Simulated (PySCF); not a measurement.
PySCF input (M06-2X/def2-TZVPD):

```python
from pyscf import gto, scf, dft

mol = gto.M(
    atom='''
    Cl    0.00000000    0.00000000    0.00000000
    ''',
    basis='def2-tzvpd',
    charge=1,
    spin=2,
    symmetry='D2h',
    verbose=4,
)

mf = dft.UKS(mol, xc='m062x').density_fit(auxbasis='def2-universal-jkfit')
mf.grids.level = 4
mf.conv_tol = 1e-9
mf.max_cycle = 100
mf.max_memory = 1500
mf.kernel()
if not mf.converged:
    mf = mf.newton()
    mf.kernel(mf.make_rdm1())
mf.analyze()
```

End of the output:

```
Extra cycle  E= -459.655051558015  delta_E= -8.53e-12  |g|= 8.82e-07  |ddm|= 3.92e-06
converged SCF energy = -459.655051558015  <S^2> = 2.0037968  2S+1 = 3.0025301
**** SCF Summaries ****
Total Energy =                        -459.655051558014634
Nuclear Repulsion Energy =               0.000000000000000
One-electron Energy =                 -627.486919057942941
Two-electron Energy =                  167.831867499928336
Two-electron Coulomb Energy =          195.703770491334154
DFT Exchange-Correlation Energy =      -27.871902991405815
HOMO-LUMO gap [eV] =                     6.346751208192805
Wave-function symmetry = B1g
alpha occupancy for each irrep:     Ag  B1g  B2g  B3g   Au  B1u  B2u  B3u
                                     3    0    0    0    0    2    2    2
beta  occupancy for each irrep:     Ag  B1g  B2g  B3g   Au  B1u  B2u  B3u
                                     3    0    0    0    0    2    1    1
**** MO energy ****
alpha MO #1 (Ag #1), energy= -103.180853637677 occ= 1
alpha MO #2 (Ag #2), energy= -10.322633865472 occ= 1
alpha MO #3 (B2u #1), energy= -8.05779893255768 occ= 1
alpha MO #4 (B3u #1), energy= -8.05779893255768 occ= 1
alpha MO #5 (B1u #1), energy= -8.03401316656267 occ= 1
alpha MO #6 (Ag #3), energy= -1.38704833534524 occ= 1
alpha MO #7 (B2u #2), energy= -0.877717924143612 occ= 1
alpha MO #8 (B3u #2), energy= -0.87771792414361 occ= 1
alpha MO #9 (B1u #2), energy= -0.826454531271228 occ= 1
alpha MO #10 (Ag #4), energy= -0.155735133123265 occ= 0
alpha MO #11 (B2u #3), energy= -0.124255388295273 occ= 0
alpha MO #12 (B3u #3), energy= -0.124255388295271 occ= 0
alpha MO #13 (B1u #3), energy= -0.117239663427455 occ= 0
alpha MO #14 (Ag #5), energy= -0.0888540755616596 occ= 0
alpha MO #15 (B1g #1), energy= -0.0888540754316992 occ= 0
alpha MO #16 (B2g #1), energy= -0.0731826766921881 occ= 0
alpha MO #17 (B3g #1), energy= -0.0731826766921878 occ= 0
alpha MO #18 (Ag #6), energy= -0.0694527505481594 occ= 0
alpha MO #19 (B2u #4), energy= 0.209381909745039 occ= 0
alpha MO #20 (B3u #4), energy= 0.209381909745039 occ= 0
alpha MO #21 (B1u #4), energy= 0.217130979043755 occ= 0
alpha MO #22 (Ag #7), energy= 0.237594729178941 occ= 0
alpha MO #23 (B1g #2), energy= 0.237594729388006 occ= 0
alpha MO #24 (B2g #2), energy= 0.258790714732967 occ= 0
alpha MO #25 (B3g #2), energy= 0.258790714732967 occ= 0
alpha MO #26 (Ag #8), energy= 0.264049832056635 occ= 0
alpha MO #27 (Ag #9), energy= 0.470198018436363 occ= 0
alpha MO #28 (Ag #10), energy= 1.47417458827363 occ= 0
alpha MO #29 (B1g #3), energy= 1.47417458838379 occ= 0
alpha MO #30 (B2g #3), energy= 1.50777423615017 occ= 0
alpha MO #31 (B3g #3), energy= 1.50777423615018 occ= 0
alpha MO #32 (Ag #11), energy= 1.51928455805925 occ= 0
alpha MO #33 (B2u #5), energy= 1.62642708636247 occ= 0
alpha MO #34 (B3u #5), energy= 1.62642708636247 occ= 0
alpha MO #35 (Au #1), energy= 1.65644281170847 occ= 0
alpha MO #36 (B1u #5), energy= 1.6564428121507 occ= 0
alpha MO #37 (B2u #6), energy= 1.6726126137428 occ= 0
alpha MO #38 (B3u #6), energy= 1.67261261374281 occ= 0
alpha MO #39 (B1u #6), energy= 1.6796775159116 occ= 0
alpha MO #40 (B2u #7), energy= 1.82450059265329 occ= 0
alpha MO #41 (B3u #7), energy= 1.82450059265329 occ= 0
alpha MO #42 (B1u #7), energy= 1.86970737126455 occ= 0
alpha MO #43 (B2u #8), energy= 10.2834088509286 occ= 0
alpha MO #44 (B3u #8), energy= 10.2834088509286 occ= 0
alpha MO #45 (B1u #8), energy= 10.332541338872 occ= 0
alpha MO #46 (Ag #12), energy= 23.9552443110229 occ= 0
beta  MO #1 (Ag #1), energy= -103.155326632537 occ= 1
beta  MO #2 (Ag #2), energy= -10.3151905546911 occ= 1
beta  MO #3 (B1u #1), energy= -8.02637140291795 occ= 1
beta  MO #4 (B2u #1), energy= -8.02043906850043 occ= 1
beta  MO #5 (B3u #1), energy= -8.02043906850045 occ= 1
beta  MO #6 (Ag #3), energy= -1.24167634876139 occ= 1
beta  MO #7 (B1u #2), energy= -0.783221392267237 occ= 1
beta  MO #8 (B2u #2), energy= -0.549982585411605 occ= 0
beta  MO #9 (B3u #2), energy= -0.549982585411604 occ= 0
beta  MO #10 (Ag #4), energy= -0.183590204815271 occ= 0
beta  MO #11 (B1u #3), energy= -0.115199745042059 occ= 0
beta  MO #12 (B2u #3), energy= -0.108309921225832 occ= 0
beta  MO #13 (B3u #3), energy= -0.108309921225834 occ= 0
beta  MO #14 (Ag #5), energy= -0.0927805888216769 occ= 0
beta  MO #15 (B1g #1), energy= -0.0927803402211246 occ= 0
beta  MO #16 (B2g #1), energy= -0.0724562634066318 occ= 0
beta  MO #17 (B3g #1), energy= -0.0724562634066316 occ= 0
beta  MO #18 (Ag #6), energy= -0.0702330343957082 occ= 0
beta  MO #19 (B2u #4), energy= 0.171031324499502 occ= 0
beta  MO #20 (B3u #4), energy= 0.171031324499499 occ= 0
beta  MO #21 (B1u #4), energy= 0.205278880698938 occ= 0
beta  MO #22 (B2g #2), energy= 0.285068893438785 occ= 0
beta  MO #23 (B3g #2), energy= 0.285068893438784 occ= 0
beta  MO #24 (Ag #7), energy= 0.298636239508106 occ= 0
beta  MO #25 (B1g #2), energy= 0.298636454446609 occ= 0
beta  MO #26 (Ag #8), energy= 0.306365438559982 occ= 0
beta  MO #27 (Ag #9), energy= 0.498148649208368 occ= 0
beta  MO #28 (Ag #10), energy= 1.51620529183964 occ= 0
beta  MO #29 (B1g #3), energy= 1.51620535080714 occ= 0
beta  MO #30 (Ag #11), energy= 1.526375472129 occ= 0
beta  MO #31 (B2g #3), energy= 1.54072330766338 occ= 0
beta  MO #32 (B3g #3), energy= 1.54072330766338 occ= 0
beta  MO #33 (B1u #5), energy= 1.69604467396127 occ= 0
beta  MO #34 (Au #1), energy= 1.69604480345723 occ= 0
beta  MO #35 (B1u #6), energy= 1.69842338267288 occ= 0
beta  MO #36 (B2u #5), energy= 1.70956532892028 occ= 0
beta  MO #37 (B3u #5), energy= 1.70956532892028 occ= 0
beta  MO #38 (B2u #6), energy= 1.72291510495771 occ= 0
beta  MO #39 (B3u #6), energy= 1.72291510495771 occ= 0
beta  MO #40 (B1u #7), energy= 1.89156828502829 occ= 0
beta  MO #41 (B2u #7), energy= 1.91338431094556 occ= 0
beta  MO #42 (B3u #7), energy= 1.91338431094557 occ= 0
beta  MO #43 (B1u #8), energy= 10.3543632457553 occ= 0
beta  MO #44 (B2u #8), energy= 10.3674479815395 occ= 0
beta  MO #45 (B3u #8), energy= 10.3674479815395 occ= 0
beta  MO #46 (Ag #12), energy= 23.959615789968 occ= 0
 ** Mulliken pop alpha/beta on meta-lowdin orthogonal AOs **
 ** Mulliken pop       alpha | beta **
pop of  0 Cl 1s        0.99999 | 0.99999
pop of  0 Cl 2s        0.99987 | 0.99986
pop of  0 Cl 3s        0.99639 | 0.99868
pop of  0 Cl 4s        0.00272 | 0.00100
pop of  0 Cl 5s        0.00012 | 0.00009
pop of  0 Cl 6s        0.00002 | 0.00002
pop of  0 Cl 2px       0.99999 | 0.99996
pop of  0 Cl 2py       0.99999 | 0.99996
pop of  0 Cl 2pz       0.99999 | 0.99999
pop of  0 Cl 3px       0.98452 | 0.00002
pop of  0 Cl 3py       0.98452 | 0.00002
pop of  0 Cl 3pz       0.98807 | 0.99364
pop of  0 Cl 4px       0.01533 | 0.00001
pop of  0 Cl 4py       0.01533 | 0.00001
pop of  0 Cl 4pz       0.01173 | 0.00622
pop of  0 Cl 5px       0.00001 | 0.00001
pop of  0 Cl 5py       0.00001 | 0.00001
pop of  0 Cl 5pz       0.00000 | 0.00004
pop of  0 Cl 6px       0.00000 | 0.00000
pop of  0 Cl 6py       0.00000 | 0.00000
pop of  0 Cl 6pz       0.00000 | 0.00005
pop of  0 Cl 7px       0.00001 | 0.00000
pop of  0 Cl 7py       0.00001 | 0.00000
pop of  0 Cl 7pz       0.00001 | 0.00001
pop of  0 Cl 3dxy      0.00000 | 0.00000
pop of  0 Cl 3dyz      0.00000 | 0.00000
pop of  0 Cl 3dz^2     0.00087 | 0.00034
pop of  0 Cl 3dxz      0.00000 | 0.00000
pop of  0 Cl 3dx2-y2    0.00000 | 0.00000
pop of  0 Cl 4dxy      0.00000 | 0.00000
pop of  0 Cl 4dyz      0.00000 | 0.00000
pop of  0 Cl 4dz^2     0.00002 | 0.00001
pop of  0 Cl 4dxz      0.00000 | 0.00000
pop of  0 Cl 4dx2-y2    0.00000 | 0.00000
pop of  0 Cl 5dxy      0.00000 | 0.00000
pop of  0 Cl 5dyz      0.00000 | 0.00000
pop of  0 Cl 5dz^2     0.00000 | 0.00000
pop of  0 Cl 5dxz      0.00000 | 0.00000
pop of  0 Cl 5dx2-y2    0.00000 | 0.00000
pop of  0 Cl 4f-3      0.00000 | 0.00000
pop of  0 Cl 4f-2      0.00000 | 0.00000
pop of  0 Cl 4f-1      0.00014 | 0.00000
pop of  0 Cl 4f+0      0.00020 | 0.00005
pop of  0 Cl 4f+1      0.00014 | 0.00000
pop of  0 Cl 4f+2      0.00000 | 0.00000
pop of  0 Cl 4f+3      0.00000 | 0.00000
In total             9.00000 | 7.00000
 ** Mulliken atomic charges   ( Nelec_alpha | Nelec_beta ) **
charge of  0Cl =      1.00000  (     9.00000      7.00000 )

WARN: System has nonzero charge 1; the dipole moment is origin-dependent.
Location of origin: [0. 0. 0.]

Dipole moment(X, Y, Z, Debye):  0.00000,  0.00000,  0.00000
```
